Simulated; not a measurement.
Program: an electronic-structure code. Geometries: PBE0-D4/def2-TZVP. ΔE: electronic, gas phase. CCSD(T)/CBS is the MP2 limit (def2-TZVPP, def2-QZVPP) plus CCSD(T) − MP2 in def2-TZVPP, frozen cores. Functionals use def2-TZVPP. One conformer a species, not always the lowest.

Consider the substitution at a C–C bond: `CCCC(CC)CC` + CH₃NH₂ → `CCCNC` + `CCCCC`.

| level | ΔE (eV) |
| --- | --- |
| revPBE-D4 | 0.18 |
| B97M-V | 0.20 |
| B2PLYP | 0.14 |
| BLYP | 0.03 |
| r2SCAN | 0.16 |
| HF/def2-SVP | -0.01 |
| CCSD(T)/def2-SVP | 0.15 |
| CCSD(T)/def2-TZVPP | 0.23 |

(1) What does CCSD(T)/CBS give? (An estimate is asked.)

Largest T1 diagnostic among the species: 0.009.

## Answers

(1) Computed: +0.25 eV. The listed levels differ from it by -0.07, -0.05, -0.11, -0.22, -0.09, -0.26, -0.10, -0.02 eV.

From BLYP to BHLYP (50 % exact exchange), in def2-TZVPP and without D4, ΔE moves by +0.06 eV. In def2-TZVPP, CCSD(T) changes the Hartree–Fock value by +0.18 eV (the triples alone add +0.02 eV) and MP2 changes it by +0.22 eV. Leaving LDA and LC-ωPBE aside and taking each functional with its dispersion term where it has one, the values, not all of them listed here, spread over 0.07 eV, from B2PLYP to ωB97M-V. LDA lies +0.07 eV from PBE without D4.

CCSD(T)/CBS has its own doubt, a few kJ/mol and more with outer-core shells, so smaller differences from it don't rank the levels.

Wall times of runs on species here (7 to 26 atoms): LC-wPBE/def2-TZVPP single point (3 runs), 3.1 to 6 s each on 2 to 6 threads, plus one NVIDIA H100 GPU for 2 of the runs; CCSD(T)/def2-TZVPP single point (4 runs), 7 s to 5.9 min each on 2 to 6 threads, plus one NVIDIA H100 GPU for 2 of the runs. They ran on AMD EPYC 7R13 or Intel Xeon Platinum 8581C (where recorded). Some hosts and some GPUs were shared, and the program was a development build.
